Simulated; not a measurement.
We consider 1T (CdI2-type) TaS2 (undistorted form, which takes a superstructure on cooling), described by r²SCAN+rVV10 (plane waves, PAW).

Settings: plane-wave cutoff 560 eV, 18×18×10 k mesh (along the axes of the cell as run), Fermi–Dirac smearing 0.05 eV, scalar-relativistic PAW data made under PBE.

The volume scan:

```json
[
 {"V (Å³/atom)": "18.683", "E − E_lowest (meV/atom)": "4.34"},
 {"V (Å³/atom)": "19.072", "E − E_lowest (meV/atom)": "1.02"},
 {"V (Å³/atom)": "19.461", "E − E_lowest (meV/atom)": "0.00"},
 {"V (Å³/atom)": "19.851", "E − E_lowest (meV/atom)": "0.79"},
 {"V (Å³/atom)": "20.240", "E − E_lowest (meV/atom)": "2.97"}
]
```

Fit the third-order Birch–Murnaghan equation and give B0 and B′.

V0 = 19.470 Å³/atom, B0 = 36.9 GPa, B′ = 11.6 (fit to the energies at full precision).

Shape and atoms are relaxed at each volume.

Note: the bulk modulus comes from volumes at which shape and atoms were relaxed.

Spin–orbit coupling is not included; it can open a gap where bands touch, and shift volumes and moduli.

Computed values are for the static lattice.

The result took very roughly 15 core-minutes.
